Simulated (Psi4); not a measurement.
**doublet C5H12O+ at 4 levels**

We compute a comparison of 4 runs (UHF/STO-3G, UHF/3-21G, UHSE06/6-31G*, UB3LYP/6-31G*) of doublet C5H12O+. 

The results are computed with Psi4 1.11.

2 further runs of the same task are left out: 2 set aside as unsound or not needed.

## Step 1: The system as given

C5H12O+ has 18 atoms, charge +1, and is taken as a doublet. As SMILES of the parent species, `CC(C)CCO`. The coordinates come from a PBE0-D4/def2-TZVP relaxation. This is one conformer, not always the lowest. That shape belongs to the parent species and isn't relaxed for this state.

Some bond lengths: C1–C2 1.521 Å, C2–C3 1.522 Å, C2–C4 1.526 Å, C4–C5 1.517 Å, C5–O6 1.414 Å, C1–H7 1.093 Å, C1–H8 1.095 Å, C1–H9 1.093 Å, C2–H10 1.096 Å, C3–H11 1.092 Å, C3–H12 1.095 Å, C3–H13 1.093 Å, C4–H14 1.098 Å, C4–H15 1.099 Å, C5–H16 1.099 Å, C5–H17 1.092 Å. Some angles: C1–C2–C3 110.7°, C1–C2–C4 110.2°, C3–C2–C4 112.1°, C2–C4–C5 115.2°, C4–C5–O6 113.3°, C1–C2–H10 108.3°, C3–C2–H10 107.9°, C4–C2–H10 107.5°, C2–C1–H7 111.3°, C2–C1–H8 110.8°.

## Step 2: Energy and forces at UHF/STO-3G (run 1)

Contents of c5h12o.json:

```json
{
  "schema_name": "qcschema_input",
  "schema_version": 1,
  "molecule": {
    "schema_name": "qcschema_molecule",
    "schema_version": 2,
    "symbols": ["C", "C", "C", "C", "C", "O", "H", "H", "H", "H", "H", "H", "H", "H", "H", "H", "H", "H"],
    "geometry": [1.25708361, -1.60443417, 3.23730872, -0.30228059, -0.39901567, 1.14396461, -2.20013254, -2.27819712, 0.07812128, 1.43059827, 0.66901974, -0.89969861, 0.11213635, 2.16286714, -2.96070951, -1.30075518, 4.23011414, -2.02799739, 0.0517218, -2.30854613, 4.75950201, 2.34900516, -3.20588258, 2.51237199, 2.59179717, -0.25692716, 4.05741206, -1.3620201, 1.18688029, 1.95182253, -3.45821771, -1.40769478, -1.30581965, -1.23185577, -3.85942546, -0.84206196, -3.38130585, -3.05925873, 1.58130392, 2.48519772, -0.88059348, -1.79011866, 2.8559053, 1.88613564, -0.00676522, 1.5111006, 2.79738048, -4.35782183, -1.24506495, 0.97793327, -3.96802802, -0.16289439, 5.34960679, -1.16280518],
    "molecular_charge": 1,
    "molecular_multiplicity": 2,
    "fix_symmetry": "c1"
  },
  "driver": "gradient",
  "model": {
    "method": "scf",
    "basis": "STO-3G"
  },
  "keywords": {
    "reference": "uhf",
    "puream": true,
    "e_convergence": 1e-09,
    "d_convergence": 1e-08,
    "scf_type": "pk",
    "maxiter": 100,
    "scf_properties": ["DIPOLE", "WIBERG_LOWDIN_INDICES", "MAYER_INDICES"]
  }
}
```

On the command line:

```sh
psi4 --qcschema c5h12o.json -n 1 --memory 1600MB
```

stdout:

```text
[...]
  Running in c1 symmetry.
[...]
  Nuclear repulsion =  259.440690908004569
[...]
  Multiplicity = 2
[...]
  Nalpha       = 25
  Nbeta        = 24
[...]
    Number of basis functions: 42
[...]
   @UHF iter   1:  -267.49543807525032   -4.84418e+00   7.71498e-03 ADIIS/DIIS
[...]
   @UHF iter  18:  -267.61466411779884   -7.95808e-13   5.10508e-09 DIIS
[...]
   @S^2 Observed:                7.572877841E-01
[...]
  @UHF Final Energy:  -267.61466411779884
   => Energetics <=
    Nuclear Repulsion Energy =            259.4406909080045693
    One-Electron Energy =                -866.8277232183978640
    Two-Electron Energy =                 339.7723681925945129
    Total Energy =                       -267.6146641177988386
  UHF NO Occupations:
  HONO-2 :   23  A 1.9987649
  HONO-1 :   24  A 1.9983856
[...]
  -Total Gradient:
     Atom            X                  Y                   Z
    ------   -----------------  -----------------  -----------------
       1       -0.020728537464     0.012135189336    -0.018390550190
       2        0.021312799164    -0.014119142575    -0.011226872215
       3        0.016829348123     0.021293795444     0.011909642118
       4       -0.039481207069     0.001578195209    -0.026395249066
       5       -0.017805590494     0.071288116278     0.061128485020
       6        0.062156619912    -0.000212493770     0.014184340287
       7       -0.001518226910    -0.003679511729     0.006507116169
       8        0.004654055692    -0.005992148428    -0.001737844107
       9        0.004823207809     0.003190491279     0.002831429707
      10       -0.002070039133     0.003323067872    -0.000776440432
      11       -0.002858501022     0.002363510611    -0.004054070763
      12        0.003450234457    -0.006345929289    -0.003687481603
[...]
```

Run time: 3.6 s. Hardware: 1 thread of Intel Xeon Platinum 8375C at 2.90GHz (Ice Lake), shared host; peak memory 0.18 GiB.

## Step 3: Energy and gradient at UHF/3-21G (run 2)

Contents of c5h12o.in:

```
memory 1600 mb

molecule {
  1 2
  C
  C 1 1.521487
  C 2 1.521712 1 110.7215
  C 2 1.526392 1 110.19733 3 -124.56516
  C 4 1.516966 2 115.21606 1 -173.90962
  O 5 1.413975 4 113.29087 2 57.46052
  H 1 1.092945 2 111.28467 3 -57.89226
  H 1 1.095085 7 107.59575 2 -121.59214
  H 1 1.093466 7 107.86508 8 -115.85179
  H 2 1.096144 1 108.33055 7 60.23064
  H 3 1.091677 2 112.048 10 56.3504
  H 3 1.095356 11 108.02254 2 -122.33176
  H 3 1.092823 11 107.40293 12 -115.78733
  H 4 1.098132 5 108.32329 6 -179.61914
  H 4 1.098626 14 105.86858 5 -116.36044
  H 5 1.098808 6 110.7751 4 -123.44932
  H 5 1.092306 16 106.86105 6 114.40264
  H 6 0.960795 5 108.17881 17 -178.46022
  units angstrom
  symmetry c1
}

set reference uhf
set puream true
set e_convergence 1e-09
set d_convergence 1e-08
set scf_type pk
set maxiter 100

E, wfn = gradient('scf/3-21G', return_wfn=True)
oeprop(wfn, 'WIBERG_LOWDIN_INDICES', 'MAYER_INDICES', 'QUADRUPOLE')
```

On the command line:

```sh
psi4 -n 1 c5h12o.in c5h12o.out
```

c5h12o.out:

```text
[...]
  Running in c1 symmetry.
[...]
  Nuclear repulsion =  259.440733128998886
[...]
  Multiplicity = 2
[...]
  Nalpha       = 25
  Nbeta        = 24
[...]
    Number of basis functions: 78
[...]
   @UHF iter   1:  -269.19558247308066   -5.32584e-01   5.01827e-03 ADIIS/DIIS
[...]
   @UHF iter  21:  -269.34730160372288   -3.58114e-12   5.85000e-09 DIIS
[...]
   @S^2 Observed:                7.589313029E-01
[...]
  @UHF Final Energy:  -269.34730160372288
   => Energetics <=
    Nuclear Repulsion Energy =            259.4407331289988861
    One-Electron Energy =                -868.2619791229376460
    Two-Electron Energy =                 339.4739443902158769
    Total Energy =                       -269.3473016037228831
  UHF NO Occupations:
  HONO-2 :   23  A 1.9986412
  HONO-1 :   24  A 1.9983447
[...]
  -Total Gradient:
     Atom            X                  Y                   Z
    ------   -----------------  -----------------  -----------------
       1        0.004092313340    -0.002586060682     0.017625231658
       2       -0.019346190344    -0.002533628727    -0.009064945168
       3        0.002971788667     0.015903469576    -0.005256308039
       4        0.005298070216    -0.019334058128     0.031237537341
       5        0.069259981885     0.071280268389    -0.013065333756
       6       -0.021181286982    -0.004488249300    -0.014980841724
       7        0.005303771685    -0.003619559006    -0.004575577849
       8       -0.005355808722    -0.002223541853    -0.002981101192
       9       -0.000608864821     0.005633082368    -0.001633712736
      10        0.001816849876     0.002661171333     0.003843122339
      11       -0.000819838851     0.001886640639     0.004640466080
      12       -0.005765814813    -0.003355263057    -0.000968320542
[...]
```

Wall time 6 s (1 thread of Intel Xeon Platinum 8375C at 2.90GHz (Ice Lake), shared host); peak memory 0.25 GiB.

## Step 4: Energy and forces at UHSE06/6-31G(d) (spherical functions) (run 3)

Contents of c5h12o.in:

```
memory 1600 mb

molecule molecule1 {
  1 2
  C      0.665220    -0.849030     1.713110
  C     -0.159960    -0.211150     0.605360
  C     -1.164260    -1.205570     0.041340
  C      0.757040     0.354030    -0.476100
  C      0.059340     1.144540    -1.566740
  O     -0.688330     2.238480    -1.073170
  H      0.027370    -1.221630     2.518620
  H      1.243040    -1.696480     1.329490
  H      1.371520    -0.135960     2.147090
  H     -0.720750     0.628070     1.032860
  H     -1.830010    -0.744920    -0.691010
  H     -0.651870    -2.042320    -0.445600
  H     -1.789310    -1.618890     0.836790
  H      1.315110    -0.465990    -0.947290
  H      1.511280     0.998100    -0.003580
  H      0.799640     1.480310    -2.306060
  H     -0.658860     0.517500    -2.099790
  H     -0.086200     2.830890    -0.615330
  units angstrom
  symmetry c1
}

set globals {
  basis                6-31G*
  reference            uks
  puream               true
  e_convergence        1e-09
  d_convergence        1e-08
  scf_type             pk
  dft_radial_points    99
  dft_spherical_points 590
  maxiter              100
}

result, w = gradient('hse06', return_wfn=True)
oeprop(w, 'DIPOLE', 'LOWDIN_CHARGES', 'MULLIKEN_CHARGES')
```

On the command line:

```sh
psi4 c5h12o.in c5h12o.out -n 1
```

c5h12o.out:

```text
[...]
  Running in c1 symmetry.
[...]
  Nuclear repulsion =  259.440690851228339
[...]
  Multiplicity = 2
[...]
  Nalpha       = 25
  Nbeta        = 24
[...]
    Number of basis functions: 108
[...]
   @UKS iter   1:  -271.93891380661370    1.23853e-02   7.50702e-03 ADIIS/DIIS
[...]
   @UKS iter  18:  -272.30622189989498   -6.08225e-12   6.64544e-09 DIIS
[...]
   @S^2 Observed:                7.539607321E-01
[...]
  @UKS Final Energy:  -272.30622189989498
   => Energetics <=
    Nuclear Repulsion Energy =            259.4406908512283394
    One-Electron Energy =                -871.5962110507073248
    Two-Electron Energy =                 370.6827074353519720
    DFT Exchange-Correlation Energy =     -30.8334091357678552
    Empirical Dispersion Energy =           0.0000000000000000
    VV10 Nonlocal Energy =                  0.0000000000000000
    Total Energy =                       -272.3062218998949220
[...]
 Multipole Moments:
 ------------------------------------------------------------------------------------
     Multipole            Electronic (a.u.)      Nuclear  (a.u.)        Total (a.u.)
 ------------------------------------------------------------------------------------
 L = 1.  Multiply by 2.5417464519 to convert [e a0] to [Debye]
 Dipole X            :         -0.8754037            1.5914328            0.7160290
 Dipole Y            :          5.5123915           -4.5773532            0.9350382
 Dipole Z            :         -2.8796206            2.3134928           -0.5661278
 Magnitude           :                                                    1.3067114
[...]
```

Run time: 4.5 min. Hardware: 1 thread of Intel Xeon Platinum 8375C at 2.90GHz (Ice Lake), shared host; peak memory 0.79 GiB.

## Step 5: Energy and forces at UB3LYP/6-31G(d) (Cartesian functions) (run 4)

Contents of c5h12o.xyz:

```xyz
18
C5H12O
C      0.665220    -0.849030     1.713110
C     -0.159960    -0.211150     0.605360
C     -1.164260    -1.205570     0.041340
C      0.757040     0.354030    -0.476100
C      0.059340     1.144540    -1.566740
O     -0.688330     2.238480    -1.073170
H      0.027370    -1.221630     2.518620
H      1.243040    -1.696480     1.329490
H      1.371520    -0.135960     2.147090
H     -0.720750     0.628070     1.032860
H     -1.830010    -0.744920    -0.691010
H     -0.651870    -2.042320    -0.445600
H     -1.789310    -1.618890     0.836790
H      1.315110    -0.465990    -0.947290
H      1.511280     0.998100    -0.003580
H      0.799640     1.480310    -2.306060
H     -0.658860     0.517500    -2.099790
H     -0.086200     2.830890    -0.615330
```

Contents of job.py:

```python
import psi4

psi4.set_memory(1600000000)
psi4.set_num_threads(1)
psi4.set_output_file('output.dat', False)

with open('c5h12o.xyz') as f:
    atoms = ''.join(f.readlines()[2:])
m = psi4.geometry('1 2\n' + atoms + 'symmetry c1\nno_reorient\nno_com')

options = {'basis': '6-31G*', 'reference': 'uks', 'puream': False, 'e_convergence': 1e-09, 'd_convergence': 1e-08, 'scf_type': 'pk', 'dft_radial_points': 99, 'dft_spherical_points': 590, 'maxiter': 100}
psi4.set_options(options)

e_tot, wfn = psi4.gradient("b3lyp", molecule=m, return_wfn=True)
psi4.oeprop(wfn, "DIPOLE", "MULLIKEN_CHARGES", "WIBERG_LOWDIN_INDICES", title="B3LYP")
print('gradient / Eh bohr^-1')
print(e_tot.np.round(6))
print(f'energy = {wfn.energy():.10f} Eh')
```

On the command line:

```sh
python job.py
```

output.dat:

```text
[...]
  Running in c1 symmetry.
[...]
  Nuclear repulsion =  259.440690851228339
[...]
  Multiplicity = 2
[...]
  Nalpha       = 25
  Nbeta        = 24
[...]
    Number of basis functions: 114
[...]
   @UKS iter   1:  -272.21289902665910   -1.81339e-02   7.56216e-03 DIIS/ADIIS
[...]
   @UKS iter  20:  -272.61757020391275   -1.25624e-11   7.54381e-09 DIIS
[...]
   @S^2 Observed:                7.533512087E-01
[...]
  @UKS Final Energy:  -272.61757020391275
   => Energetics <=
    Nuclear Repulsion Energy =            259.4406908512283394
    One-Electron Energy =                -871.5935164863844875
    Two-Electron Energy =                 371.8103919322712159
    DFT Exchange-Correlation Energy =     -32.2751365010277382
    Empirical Dispersion Energy =           0.0000000000000000
    VV10 Nonlocal Energy =                  0.0000000000000000
    Total Energy =                       -272.6175702039127486
[...]
 Multipole Moments:
 ------------------------------------------------------------------------------------
     Multipole            Electronic (a.u.)      Nuclear  (a.u.)        Total (a.u.)
 ------------------------------------------------------------------------------------
 L = 1.  Multiply by 2.5417464519 to convert [e a0] to [Debye]
 Dipole X            :          8.1466884           -7.6182419            0.5284465
 Dipole Y            :        -20.9574518           22.3619607            1.4045089
 Dipole Z            :         10.4161247          -11.2010681           -0.7849435
 Magnitude           :                                                    1.6935280
[...]
```

On the terminal:

```text
gradient / Eh bohr^-1
[[-2.2338e-02 -2.0750e-03  6.8730e-03]
 [ 3.4604e-02  8.8080e-03 -7.8480e-03]
 [ 1.2910e-03 -3.2000e-05  8.0400e-04]
 [-5.0033e-02 -9.7700e-04 -1.4552e-02]
 [ 5.0978e-02  5.8000e-04  7.1880e-03]
 [-3.6520e-03  2.3567e-02  1.7179e-02]
 [ 7.7550e-03  2.0260e-03  1.0410e-03]
 [-1.6890e-03  3.9690e-03 -3.4960e-03]
 [-1.4270e-03 -9.9200e-04  4.5900e-04]
 [ 3.6040e-03 -8.3860e-03  3.3790e-03]
 [ 4.1010e-03 -1.1130e-03 -4.2900e-04]
 [-1.4270e-03  2.6250e-03 -1.3070e-03]
 [ 2.6450e-03  1.8050e-03 -2.8700e-04]
 [-1.8600e-04 -2.2100e-03  3.2620e-03]
 [-1.4810e-03  7.9000e-05  9.3200e-04]
 [-1.2761e-02 -6.3470e-03 -2.7320e-03]
 [ 1.1460e-03 -3.0180e-03  5.3200e-04]
 [-1.1131e-02 -1.8305e-02 -1.0993e-02]]
energy = -272.6175702039 Eh
```

Wall time 3.2 min (1 thread of Intel Xeon Platinum 8375C at 2.90GHz (Ice Lake), shared host); peak memory 0.74 GiB.

## Step 6: Overview of the runs

| run | level | integration grid | Cartesian functions | energy (Eh) | HOMO energy (eV) | LUMO energy (eV) | ⟨S²⟩ | wall time |
| --- | --- | --- | --- | --- | --- | --- | --- | --- |
| 1 | UHF/STO-3G | – | no | -267.614664 | -15.90 | -4.13 | 0.757 | 3.6 s |
| 2 | UHF/3-21G | – | no | -269.347302 | -16.71 | -6.46 | 0.759 | 6 s |
| 3 | UHSE06/6-31G* (spherical functions) | 99 radial × 590 angular | no | -272.306222 | -13.49 | -12.31 | 0.754 | 4.5 min |
| 4 | UB3LYP/6-31G* (Cartesian functions) | 99 radial × 590 angular | yes | -272.617570 | -13.73 | -12.10 | 0.753 | 3.2 min |

## Step 7: What came out

| quantity | value |
| --- | --- |
| run 4: total energy | -272.61757 Eh |
| run 4: HOMO energy (highest over α and β) | -13.73 eV |
| run 4: LUMO energy (lowest over α and β) | -12.10 eV |
| run 4: ⟨S²⟩ | 0.753 |
| run 4: largest force on an atom | 2.680 eV/Å |

Totals of different functionals can't be ranked against each other. In run 1 the basis is minimal, so the values are rough. All runs together took 7.8 min, the longest 4.5 min.
